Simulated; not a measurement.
# Strength of the C–H bond: C4H9 → C4H8 + H

Species: C4H9 (2-butyl radical) `C[CH]CC`, doublet; C4H8 (2-butene) `C/C=C/C`, singlet; H atom, doublet. 

Shapes, held fixed at every level: PBE0-D4/def2-TZVP. Flexible molecules stand in one conformer, not always the lowest. Programs: an electronic-structure code. The zero-point and thermal change to 298 K, harmonic and unscaled (PBE0-D4/def2-TZVP), is -19.2 kJ/mol.

| level | kind | ΔH(298 K) (kJ/mol) | less CCSD(T)/CBS estimate | core time (sum over the molecules) |
| --- | --- | --- | --- | --- |
| MP2/def2-TZVPP | perturbation theory | +122.2 | -17.4 | – |
| SPW92/def2-TZVPP | LDA | +156.1 | +16.5 | 13 s |
| PBE-D4/def2-TZVPP | GGA | +139.0 | -0.6 | 23 s |
| r2SCAN0-D4/def2-TZVPP | global hybrid | +168.5 | +28.9 | 50 s |
| wB97X-V/def2-TZVPP | range-separated hybrid | +148.9 | +9.3 | 68 s |
| B2PLYP/def2-TZVPP | double hybrid | +139.1 | -0.5 | 43 s |
| CCSD(T)/def2-TZVPP | coupled cluster or CI | +138.7 | -0.9 | 1.7 h |
| CCSD(T)/CBS estimate | coupled cluster or CI | +139.6 | 0.0 | 1.8 h |

The highest level, CCSD(T)/CBS estimate, gives ΔH(298 K) = +139.6 kJ/mol; the levels span +122.2 to +168.5. A fragment pairs its electrons up again, so this isn't a typical strength of such a bond. The column of differences is taken from that level and isn't an error. No measured value is set beside it here. Open shells run unrestricted. The CBS estimate extrapolates MP2 from def2-TZVPP and def2-QZVPP and adds CCSD(T) − MP2 in the triple-zeta set, cores frozen. Core time is wall time times threads, on shared x86 and Arm servers, and rough.

Timing: 20 of the runs behind this (inputs of 11 to 13 atoms) took 0.95 s to 24 min of wall time each (median 5.2 s), on 4 threads of Arm Neoverse V1 or Intel Xeon Platinum 8488C (where recorded). Of these: PBE-D4/def2-TZVPP single point (3 runs), 1.9 to 3.9 s each; CCSD(T)/def2-TZVPP single point (3 runs), 77 s to 24 min each. This isn't a like-for-like benchmark. Some hosts were shared, and the program was a development build.
